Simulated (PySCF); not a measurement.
Screening by computed properties: pick the candidate that meets the target.

Species are written as SMILES; each is one conformer at its optimised geometry, gas phase, non-relativistic unless stated. Electronic properties by PySCF.

The conformers computed, where there is a choice (atom-mapped SMILES and torsion angles):
- `[CH2:1]=[CH:2]/[CH:3]=[CH:4]/[CH:5]=[CH2:6]`: C1–C2–C3–C4 180°, C3–C4–C5–C6 180°
- `[CH3:1][CH:2]=[C:3]=[CH:4][CH2:5][CH3:6]`: C3–C4–C5–C6 118°
- `[CH:1]#[C:2]/[CH:3]=[CH:4]\[CH2:5][CH3:6]`: C3–C4–C5–C6 122°
- `[CH:1]#[C:2][CH2:3][CH2:4][CH2:5][CH3:6]`: C2–C3–C4–C5 -66°, C3–C4–C5–C6 178°
- `[CH2:1]=[CH:2][C:3](=[CH2:4])[CH2:5][CH3:6]`: C1–C2–C3–C4 -179°, C2–C3–C5–C6 79°
- `[F:1][CH2:2][SiH:3]1[CH2:4][SiH2:5][CH2:6]1`: F1–C2–Si3–C4 -174°
- `[CH2:1]=[C:2]=[CH:3][CH:4]([CH3:5])[CH3:6]`: C2–C3–C4–C5 119°
- `[CH3:1]/[CH:2]=[CH:3]\[C:4]1=[CH:5][CH2:6]1`: C2–C3–C4–C5 180°

**Question.** Wanted: lowest triplet excitation (Tamm–Dancoff) above 5.7 eV (TDA PBE0/def2-SVPD) and HOMO–LUMO gap above 7.56 eV (PBE0/def2-SVPD), at GFN2-xTB geometries. Which candidate meets both?
A. `CC=C=CCC`
B. `C1=CCCC=C1`
C. `FC[SiH]1C[SiH2]C1`
D. `C=CC(=C)CC`
E. `C=C/C=C/C=C`
F. `C#CCCCC`
G. `C#C/C=C\CC`

**Answer.** C. Computed values:
| species | lowest triplet excitation (Tamm–Dancoff) | HOMO–LUMO gap |
| --- | --- | --- |
| C=C/C=C/C=C | 2.49 eV | 4.85 eV |
| C1=CCCC=C1 | 2.84 eV | 5.47 eV |
| C=CC(=C)CC | 3.18 eV | 5.90 eV |
| C#C/C=C\CC | 3.44 eV | 6.15 eV |
| CC=C=CCC | 4.56 eV | 7.49 eV |
| C#CCCCC | 5.46 eV | 8.38 eV |
| FC[SiH]1C[SiH2]C1 | 6.00 eV | 7.62 eV |

**Question.** Wanted: electronic spatial extent ⟨r²⟩ about the centre of nuclear charge below 790 bohr² (PBE0/def2-SVPD) and HOMO energy above -7.2 eV (PBE0/def2-SVPD), at GFN2-xTB geometries. Which candidate meets both?
A. `C#C/C=C\CC`
B. `C=C/C=C/C=C`
C. `C(=C=C)C(C)C`
D. `CC#CC1CC1`
E. `C(C=C=CC)C`
F. `FC[SiH]1C[SiH2]C1`

**Answer.** A. Computed values:
```
          species  electronic spatial extent ⟨r²⟩ about the centre of nuclear charge  HOMO energy
       C#C/C=C\CC                                                          731 bohr²     -6.88 eV
     C(=C=C)C(C)C                                                          783 bohr²     -7.24 eV
        CC#CC1CC1                                                          799 bohr²     -6.76 eV
      C=C/C=C/C=C                                                          903 bohr²     -6.27 eV
       C(C=C=CC)C                                                          949 bohr²     -7.08 eV
FC[SiH]1C[SiH2]C1                                                         1077 bohr²     -7.83 eV
```

**Question.** Wanted: smallest rotational constant below 1.5 GHz (GFN2-xTB) and dipole moment above 1.3 D (PBE0/def2-SVPD), at GFN2-xTB geometries. Which candidate meets both?
A. `C1[SiH2]C[SiH]1CF`
B. `C/C=C\C1=CC1`
C. `C1=CCCC=C1`
D. `C#C/C=C\CC`
E. `C=C/C=C/C=C`

**Answer.** A. Computed values:
```
          species  smallest rotational constant  dipole moment
C1[SiH2]C[SiH]1CF                     1.125 GHz         1.68 D
      C=C/C=C/C=C                     1.294 GHz         0.00 D
       C#C/C=C\CC                     1.709 GHz         0.86 D
     C/C=C\C1=CC1                     1.933 GHz         0.69 D
       C1=CCCC=C1                     2.730 GHz         0.49 D
```

**Question.** Wanted: static isotropic polarisability above 77 au (PBE0/def2-SVPD) and lowest singlet excitation below 5.6 eV (TDDFT PBE0/def2-SVPD), at GFN2-xTB geometries. Which candidate meets both?
A. `CC=C=CCC`
B. `CC#CC1CC1`
C. `C=C/C=C/C=C`
D. `C=CC(=C)CC`
E. `C#C/C=C\CC`

**Answer.** C. Computed values:
```
    species  static isotropic polarisability  lowest singlet excitation
  CC#CC1CC1                          70.4 au                    6.22 eV
 C#C/C=C\CC                          73.8 au                    5.49 eV
 C=CC(=C)CC                          76.1 au                    5.72 eV
   CC=C=CCC                          78.8 au                    5.84 eV
C=C/C=C/C=C                          91.4 au                    4.85 eV
```

Timing: 10 timed runs behind this (TDDFT PBE0/def2-SVPD; inputs of 14 to 16 atoms) needed 15 to 79 s of wall time each (median 29 s), on one thread of various Arm Neoverse and Intel Xeon processors (where recorded). Some hosts were shared, so the times are rough.
